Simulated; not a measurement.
## What a trial cell of Cu3Ge relaxes into

All numbers below come from DFT PBE, scalar-relativistic, plane waves, PAW. Cutoff 420 eV, Γ-centred k mesh, Gaussian smearing, no spin polarisation in the final step.

Cu3Ge was placed on the A15 structure type (Pm-3n, No. 223), with Ge in place of Si, Cu in place of Cr, at a guessed volume.

```
CELL_PARAMETERS angstrom
4.65052 0.00000 0.00000
0.00000 4.65052 0.00000
0.00000 0.00000 4.65052
ATOMIC_POSITIONS crystal
Cu 0.00000 0.50000 0.25000
Cu 0.00000 0.50000 0.75000
Cu 0.25000 0.00000 0.50000
Cu 0.75000 0.00000 0.50000
Cu 0.50000 0.75000 0.00000
Cu 0.50000 0.25000 0.00000
Ge 0.00000 0.00000 0.00000
Ge 0.50000 0.50000 0.50000
```

Steps on the 4×4×4 mesh (8 atoms). 4 of 4 steps are shown, and the free energy counts from the last. Trial steps that were taken back and renewals of the plane-wave basis can be among the rows.

| step | ΔF (meV/atom) | V (Å³/atom) | P (GPa) |
| --- | --- | --- | --- |
| 1 | 6.9 | 12.57 | 4.84 |
| 2 | 1.3 | 12.85 | 1.87 |
| 3 | 0.3 | 13.03 | 0.15 |
| 4 | 0.0 | 13.03 | 0.13 |

A final relaxation ran on a 8×8×8 mesh. The relaxed crystal, Pm-3n (No. 223):

Space group Pm-3n (No. 223). a = 4.710 Å, b = 4.710 Å, c = 4.710 Å, α = 90.00°, β = 90.00°, γ = 90.00°
| atom | site | symmetry | x | y | z |
| --- | --- | --- | --- | --- | --- |
| Cu | 6c | -4m.2 | 0.0000 | 0.5000 | 0.2500 |
| Ge | 2a | m-3. | 0.0000 | 0.0000 | 0.0000 |

```json
{
  "Volume per atom": "13.06 Å³",
  "Density": "8.37 g/cm³",
  "Energy over the elements": "0.06 eV/atom",
  "Gap on the 8×8×8 mesh": "0 eV (a metal)"
}
```

Formation energies are uncorrected and refer to the elements' standard structures at the same level.

The final run used a 8×8×8 mesh on its 8-atom cell and 0.10 eV smearing. For metals, differences of a few meV/atom aren't resolved.

Symmetry constrained the relaxation, so the result can be a saddle point.

Cost: 3 runs of about 2.4 core-minutes in all, on Arm Neoverse V1 (shared hosts).